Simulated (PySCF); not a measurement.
**Question.** Give a GFN2-xTB geometry of `ClC=C(Cl)Cl`.

**Answer.** 
Z-matrix in Å and degrees, rows numbered from 1:
```
Cl
C   1  1.7078
C   2  1.3305  1  122.41
Cl  3  1.7129  2  123.80  1    -0.02
Cl  3  1.7168  2  120.84  1  -179.97
H   2  1.0779  1  115.59  3   179.96
```

The 5 heavy atoms lie in one plane (0.000 Å rms).

Computed geometry: GFN2-xTB, gas phase.

Point group: Cs (tolerance 0.08 Å). No GFN2-xTB frequencies stand behind this structure, so it isn't proved a minimum.


**Question.** What does the GFN2-xTB structure of `FC1CC1` look like in three dimensions?

**Answer.** 
Z-matrix in Å and degrees, rows numbered from 1:
```
F 
C   1  1.3648
C   2  1.4914  1  117.89
C   2  1.4916  1  117.90  3    69.57
H   2  1.0826  1  109.80  3  -145.26
H   3  1.0785  2  118.22  4   109.16
H   3  1.0786  2  117.21  4  -107.61
H   4  1.0786  2  118.16  3  -109.14
H   4  1.0787  2  117.25  3   107.60
```

The 3-membered ring C2–C3–C4 has internal angles of 59.7° to 60.6°.

Computed geometry: GFN2-xTB, gas phase.

Point group: Cs (tolerance 0.08 Å). No frequency check.

Cost: of two timed runs behind this (inputs of 6 to 9 atoms), the shorter took 7.9 s of wall time and the longer 11 s, on one thread (processor not recorded).
